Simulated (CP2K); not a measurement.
**MNDO run of C3H5O (SMILES C=C[CH]O)**

What is the vertical electron affinity of C3H5O at MNDO? 

The calculation is run with CP2K 2026.2.

3 further runs of the same task are left out: 3 set aside as unsound or not needed.

## Step 1: The structure to begin with

C3H5O: 9 atoms, total charge 0, spin state doublet. SMILES: `C=C[CH]O`. The coordinates come from a GFN2-xTB relaxation.

Bond lengths: C1–C2 1.367 Å, C2–C3 1.382 Å, C3–O4 1.363 Å, C1–H5 1.074 Å, C1–H6 1.074 Å, C2–H7 1.082 Å, C3–H8 1.080 Å, O4–H9 0.961 Å. Angles: C1–C2–C3 125.1°, C2–C3–O4 121.4°, C1–C2–H7 119.3°, C3–C2–H7 115.6°, C2–C1–H5 121.4°, C2–C1–H6 120.5°, C2–C3–H8 121.1°, O4–C3–H8 117.5°, C3–O4–H9 110.6°, H5–C1–H6 118.1°.

## Step 2: Energy and gradient at MNDO

The input, run.inp:

```
&GLOBAL
    PROJECT run
    RUN_TYPE ENERGY_FORCE
    PRINT_LEVEL MEDIUM
&END GLOBAL
&FORCE_EVAL
    METHOD QUICKSTEP
    &DFT
        CHARGE 0
        MULTIPLICITY 2
        UKS T
        &QS
            METHOD MNDO
            EPS_DEFAULT 1.0E-10
            &SE
                &COULOMB
                    CUTOFF [angstrom] 50
                    RC_RANGE [angstrom] 0
                &END COULOMB
                &EXCHANGE
                    CUTOFF [angstrom] 50
                    RC_RANGE [angstrom] 0
                &END EXCHANGE
            &END SE
        &END QS
        &POISSON
            PERIODIC NONE
            POISSON_SOLVER ANALYTIC
        &END POISSON
        &SCF
            SCF_GUESS ATOMIC
            EPS_SCF 1.0E-06
            MAX_SCF 100
            ADDED_MOS 4
            &DIAGONALIZATION
                ALGORITHM STANDARD
            &END DIAGONALIZATION
            &MIXING
                METHOD DIRECT_P_MIXING
                ALPHA 0.4
            &END MIXING
        &END SCF
        &PRINT
            &MOMENTS
                PERIODIC F
                REFERENCE COM
                MAX_MOMENT 1
            &END MOMENTS
            &MO ON
                ENERGIES T
                OCCUPATION_NUMBERS T
                NDIGITS 6
                &EACH
                    QS_SCF 0
                &END EACH
                ADD_LAST NUMERIC
            &END MO
            &HIRSHFELD OFF
            &END HIRSHFELD
        &END PRINT
    &END DFT
    &SUBSYS
        &CELL
            ABC [angstrom] 18.1 19.4 20.1
            PERIODIC NONE
        &END CELL
        &COORD
            UNIT bohr
            C     -0.0280057     2.1210286    -1.8107923
            C      0.8229190    -0.2206822    -1.1287145
            C      0.1526143    -1.4820744     1.0577364
            O     -1.4706038    -0.4382275     2.7637245
            H      0.5651037     2.9980316    -3.5415735
            H     -1.3163643     3.1385138    -0.6169578
            H      2.1244490    -1.2103885    -2.3558271
            H      0.8996986    -3.3344406     1.4772745
            H     -1.7497919    -1.5717419     4.1551487
        &END COORD
        &TOPOLOGY
            &CENTER_COORDINATES
            &END CENTER_COORDINATES
        &END TOPOLOGY
    &END SUBSYS
    &PRINT
        &FORCES ON
        &END FORCES
    &END PRINT
&END FORCE_EVAL
```

Launch:

```console
OMP_NUM_THREADS=1 cp2k.psmp -i run.inp -o run.out
```

What it wrote:

```text
CP2K| version string:                                       CP2K version 2026.2
[...]
 GLOBAL| Method name                                                        CP2K
[...]
 GLOBAL| Run type                                                   ENERGY_FORCE
[...]
                             - Atoms:                                          9
[...]
                             - Spherical basis functions:                     21
[...]
 Number of electrons:                                                         12
[...]
     1 P_Mix/Diag. 0.40E+00    0.0     0.34319621       -21.5130691853 -2.15E+01
[...]
    18 DIIS/Diag.  0.19E-06    0.0     0.00000081       -28.5199495300 -4.90E-11
  *** SCF run converged in    18 steps ***
  Core-core repulsion energy [eV]:                           1433.43990193712148
  Core Hamiltonian energy [eV]:                             -1226.00257057477165
  Two-electron integral energy [eV]:                        -1967.00925118606779
  Electronic energy [eV]:                                   -2209.50719616780589
  Total energy [eV]:                                         -776.06729423068396
  Atomic reference energy [eV]:                               775.01268193914257
  Heat of formation [kcal/mol]:                               -24.31993912006372
[...]
 SE_DIPOLE| Moment [Debye]         -0.36949233       1.39254136      -0.58339750
 SE_DIPOLE| Derivative [a.u.]       0.00000000       0.00000000       0.00000000
 ENERGY| Total FORCE_EVAL ( QS ) energy [hartree]            -28.519949530010237
 FORCES| Atomic forces [hartree/bohr]
 FORCES|   Atom     x               y               z               |f|
 FORCES|      1 -3.40825352E-03  1.43004407E-02 -6.93081399E-03   1.62528453E-02
 FORCES|      2  9.03904098E-03 -1.26873243E-03 -1.33225998E-02   1.61494771E-02
 FORCES|      3 -1.97269016E-02 -8.09747902E-03  3.89010627E-02   4.43622868E-02
 FORCES|      4  6.33384843E-03 -1.69436808E-02  4.07270086E-03   1.85416517E-02
 FORCES|      5  1.20848040E-03  7.17150953E-03 -8.24553057E-03   1.09945327E-02
 FORCES|      6 -7.03249905E-03  1.23783752E-02  3.99655721E-04   1.42421887E-02
 FORCES|      7  7.58431412E-03 -5.11535320E-03 -7.83477289E-03   1.20445973E-02
 FORCES|      8  4.33671639E-03 -1.16401608E-02  3.19297993E-03   1.28255828E-02
 FORCES|      9  1.66525387E-03  9.21508079E-03 -1.02326819E-02   1.38707809E-02
 FORCES| Sum    -2.91433544E-16 -1.66533454E-16 -7.51135265E-16
 FORCES| Total atomic force                                       8.22721756E-16
[...]
```

Wall time 1.5 s (1 thread of AMD EPYC 7R43 (Zen 3), shared host); peak memory 0.18 GiB.

## Step 3: The singlet anion, same level

The input, gas.inp:

```
&GLOBAL
  PROJECT_NAME gas
  RUN_TYPE ENERGY_FORCE
  PRINT_LEVEL MEDIUM
&END GLOBAL

&FORCE_EVAL
  METHOD QUICKSTEP
  &DFT
    CHARGE -1
    &QS
      METHOD MNDO
      EPS_DEFAULT 1.0E-10
      &SE
        &COULOMB
          CUTOFF [angstrom] 50
          RC_RANGE [angstrom] 0
        &END COULOMB
        &EXCHANGE
          CUTOFF [angstrom] 50
          RC_RANGE [angstrom] 0
        &END EXCHANGE
      &END SE
    &END QS
    ! no periodic images
    &POISSON
      PERIODIC NONE
      POISSON_SOLVER ANALYTIC
    &END POISSON
    ! self-consistent field
    &SCF
      SCF_GUESS ATOMIC
      EPS_SCF 1.0E-06
      MAX_SCF 150
      ADDED_MOS 4
      &DIAGONALIZATION
        ALGORITHM STANDARD
      &END DIAGONALIZATION
      &MIXING
        METHOD DIRECT_P_MIXING
        ALPHA 0.4
      &END MIXING
    &END SCF
    ! extra output
    &PRINT
      &MOMENTS
        PERIODIC F
        REFERENCE COM
        MAX_MOMENT 1
      &END MOMENTS
      &MO ON
        ENERGIES T
        OCCUPATION_NUMBERS T
        NDIGITS 6
        &EACH
          QS_SCF 0
        &END EACH
        ADD_LAST NUMERIC
      &END MO
      &HIRSHFELD OFF
      &END HIRSHFELD
    &END PRINT
  &END DFT
  &SUBSYS
    ! vacuum box
    &CELL
      ABC 18.1 19.4 20.1
      PERIODIC NONE
    &END CELL
    &COORD
      UNIT bohr
      C     -0.0280057     2.1210286    -1.8107923
      C      0.8229190    -0.2206822    -1.1287145
      C      0.1526143    -1.4820744     1.0577364
      O     -1.4706038    -0.4382275     2.7637245
      H      0.5651037     2.9980316    -3.5415735
      H     -1.3163643     3.1385138    -0.6169578
      H      2.1244490    -1.2103885    -2.3558271
      H      0.8996986    -3.3344406     1.4772745
      H     -1.7497919    -1.5717419     4.1551487
    &END COORD
    &TOPOLOGY
      &CENTER_COORDINATES
      &END CENTER_COORDINATES
    &END TOPOLOGY
  &END SUBSYS
  &PRINT
    &FORCES ON
    &END FORCES
  &END PRINT
&END FORCE_EVAL
```

Launch:

```console
OMP_NUM_THREADS=1 cp2k.psmp -i gas.inp > gas.out 2>&1
```

What it wrote:

```text
CP2K| version string:                                       CP2K version 2026.2
[...]
 GLOBAL| Method name                                                        CP2K
[...]
 GLOBAL| Run type                                                   ENERGY_FORCE
[...]
                             - Atoms:                                          9
[...]
                             - Spherical basis functions:                     21
[...]
 Number of electrons:                                                         24
[...]
     1 P_Mix/Diag. 0.40E+00    0.0     0.68339387       -21.7242495392 -2.17E+01
[...]
    15 DIIS/Diag.  0.95E-07    0.0     0.00000019       -28.5108974744 -1.53E-12
  *** SCF run converged in    15 steps ***
  Core-core repulsion energy [eV]:                           1433.43990193712148
  Core Hamiltonian energy [eV]:                             -1256.28183669661280
  Two-electron integral energy [eV]:                        -1905.95808102356364
  Electronic energy [eV]:                                   -2209.26087720839450
  Total energy [eV]:                                         -775.82097527127314
  Atomic reference energy [eV]:                               775.01268193914257
  Heat of formation [kcal/mol]:                               -18.63968852462182
[...]
 SE_DIPOLE| Moment [Debye]         -0.01437943       1.96863164      -1.66954451
 SE_DIPOLE| Derivative [a.u.]       0.00000000       0.00000000       0.00000000
 ENERGY| Total FORCE_EVAL ( QS ) energy [hartree]            -28.510897474416829
 FORCES| Atomic forces [hartree/bohr]
 FORCES|   Atom     x               y               z               |f|
 FORCES|      1  2.88065035E-03  2.69892272E-03 -6.90906194E-03   7.95722736E-03
 FORCES|      2 -8.19555667E-03  4.15196227E-03  9.43726476E-03   1.31707215E-02
 FORCES|      3  1.41935431E-02 -1.86027417E-02 -6.87768246E-03   2.43889561E-02
 FORCES|      4 -2.28744731E-02  3.68232336E-03  3.39745453E-02   4.11226307E-02
 FORCES|      5  7.50476056E-04  8.01811807E-03 -8.20987606E-03   1.15002390E-02
 FORCES|      6 -5.19289672E-03  1.15963751E-02 -1.89916045E-03   1.28471359E-02
 FORCES|      7  9.38598901E-03 -6.49140984E-03 -9.52405229E-03   1.48641435E-02
 FORCES|      8  3.29357268E-03 -1.05454457E-02  4.15112383E-03   1.18019437E-02
 FORCES|      9  5.75869534E-03  5.49189577E-03 -1.41431007E-02   1.62280864E-02
 FORCES| Sum     7.91033905E-16  3.33066907E-16 -7.91033905E-16
 FORCES| Total atomic force                                       1.16722013E-15
[...]
```

It took 1.6 s on 1 thread of AMD EPYC 7R43 (Zen 3), shared host; peak memory 0.18 GiB.

## Step 4: Summary of results

Level: MNDO.

| quantity | value |
| --- | --- |
| doublet C3H5O: total energy | -28.51995 Eh |
| doublet C3H5O: dipole moment | 1.55 D |
| doublet C3H5O: HOMO energy (highest over α and β) | -8.47 eV |
| doublet C3H5O: LUMO energy (lowest over α and β) | 0.79 eV |
| doublet C3H5O: heat of formation at this unrelaxed shape | -24.3 kcal/mol |
| doublet C3H5O: largest force on an atom | 2.281 eV/Å |
| singlet anion: total energy | -28.51090 Eh |
| singlet anion: HOMO energy | -0.37 eV |
| singlet anion: LUMO energy | 8.18 eV |
| singlet anion: HOMO–LUMO gap | 8.56 eV |
| singlet anion: heat of formation at this unrelaxed shape | -18.6 kcal/mol |
| singlet anion: largest force on an atom | 2.115 eV/Å |
| vertical electron affinity (to the singlet anion) | -0.246 eV |

In words: The anion lies 0.25 eV (5.7 kcal/mol) above the neutral: the electron isn't bound at this level. The largest force (doublet C3H5O) is 2.28 eV/Å: the shape isn't a stationary point for this species at this level.
